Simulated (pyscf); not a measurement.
# Four-centre exchange: silylene (SiH₂) [singlet] + water (H₂O) -> HO–SiH: [singlet] + hydrogen (H₂)

Gas phase, singlet surface, charge 0. Bonds broken: Si1–H2, O4–H5. Bonds formed: Si1–O4, H2–H5. Single points on ωB97X-D3(BJ)/def2-SVP structures (PySCF, gas phase).

Transition state (Å):

```xyz
6

Si    -0.0499     1.1930     0.2699
H      0.3766     0.6152    -1.3178
H      1.4335     1.3834     0.5337
O      0.0831    -0.6833     0.4419
H      0.3206    -0.2093    -0.7525
H     -0.7956    -1.0853     0.4762
```

One imaginary mode, 1429i cm⁻¹; descent along it reached the two sides named, in the forms told below.

| bond | change | reactant side (Å) | saddle | product side |
|---|---|---|---|---|
| Si1–H2 | breaks | 1.536 | 1.743 | 2.7 |
| O4–H5 | breaks | 0.968 | 1.307 | 3.3 |
| Si1–O4 | forms | 2.077 | 1.889 | 1.675 |
| H2–H5 | forms | 2.547 | 1.001 | 0.763 |

Electronic energies relative to the separated reactants (kcal/mol):

```
level                   barrier  reaction energy  reverse barrier
----------------------  -------  ---------------  ---------------
ωB97X-D3(BJ)/def2-TZVP      0.9            -29.6             30.5
PBE/def2-TZVP              -5.3            -29.8             24.5
r²SCAN/def2-TZVP           -4.5            -31.1             26.6
B3LYP-D3(BJ)/def2-TZVP      0.9            -30.1             30.9
PBE0-D3(BJ)/def2-TZVP      -2.2            -28.2             26.0
M06-2X/def2-TZVP            0.8            -30.9             31.8
ωB97M-D3(BJ)/def2-TZVP      1.4            -29.6             30.9
HF/def2-TZVP               19.9            -25.1             45.0
```

With ωB97M-D3(BJ)/def2-TZVP energies and thermal terms (ideal gas, 1 atm, RRHO with modes under 100 cm⁻¹ raised to 100, one conformer, R ln 2 for chiral ones without a mode under 150 cm⁻¹), in kcal/mol:

```csv
T (K),ΔH‡,ΔG‡,ΔH,ΔG
298,1.1,11.0,-31.3,-29.7
600,0.7,21.3,-30.6,-28.2
900,1.1,31.5,-29.9,-27.2
1200,1.8,41.6,-29.2,-26.4
```

On the reactant side the descent ends in an adduct with a O–Si contact, 19.8 kcal/mol under the separated species and 20.7 kcal/mol under the saddle at ωB97X-D3(BJ)/def2-TZVP. At PBE, r²SCAN, PBE0-D3(BJ) the saddle lies under the separated reactants, which points to a path from their complex (located at ωB97X-D3(BJ) alone). What is counted as formed (O–Si) is already present as a longer contact in the reactant adduct; forming that adduct is a step of its own. At the saddle there is also a short H–Si contact that neither side keeps. One saddle was located; it need not be the lowest between these sides.
